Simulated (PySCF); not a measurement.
A species of formula C5H8 has this rotational fingerprint, computed with B3LYP/def2-SVPD in PySCF (dipole) on a GFN2-xTB geometry, gas phase:

* Rotational constants: A = 8030, B = 3911, C = 2894 MHz
* Dipole components: |μa| = 0.75 D, |μb| = 0.00 D, |μc| = 0.13 D
* Inertial defect: -17.49 u·Å²
* κ: -0.60

Problem. Which candidate fits, each taken in the one conformer that was computed?
A. `[CH:1]#[C:2][CH2:3][CH2:4][CH3:5]` with C2–C3–C4–C5 180°
B. 3-methylbut-1-yne, `C#CC(C)C`
C. 2-pentyne, `CC#CCC`

Solution. B. It is C#CC(C)C, an asymmetric top, point group Cs. The candidates at the same level (rigid rotor, commonest isotopes):

```json
{"SMILES": "CC#CCC", "A (MHz)": "20231", "B (MHz)": "2129", "C (MHz)": "1998", "μa (D)": "0.03", "μb (D)": "0.06", "μc (D)": "0.01", "Δ (u·Å²)": "-9.47", "point group": "–", "rotor": "near-prolate asymmetric top"}
{"SMILES": "C#CCCC", "A (MHz)": "23390", "B (MHz)": "2274", "C (MHz)": "2156", "μa (D)": "0.86", "μb (D)": "0.10", "μc (D)": "0.00", "Δ (u·Å²)": "-9.44", "point group": "Cs", "rotor": "near-prolate asymmetric top"}
{"SMILES": "C#CC(C)C", "A (MHz)": "8030", "B (MHz)": "3911", "C (MHz)": "2894", "μa (D)": "0.75", "μb (D)": "0.00", "μc (D)": "0.13", "Δ (u·Å²)": "-17.49", "point group": "Cs", "rotor": "asymmetric top"}
```

`C#CCCC` has A 191 % too high; `CC#CCC` has A 152 % too high. In the right answer the mirror of this Cs structure is the ac plane, so μb vanishes by symmetry. No structure here is proved a minimum.

Timing: 3 timed runs behind this (TDDFT B3LYP/def2-SVPD; inputs of 13 atoms) took 12 to 17 s of wall time each, on one thread (processor not recorded).
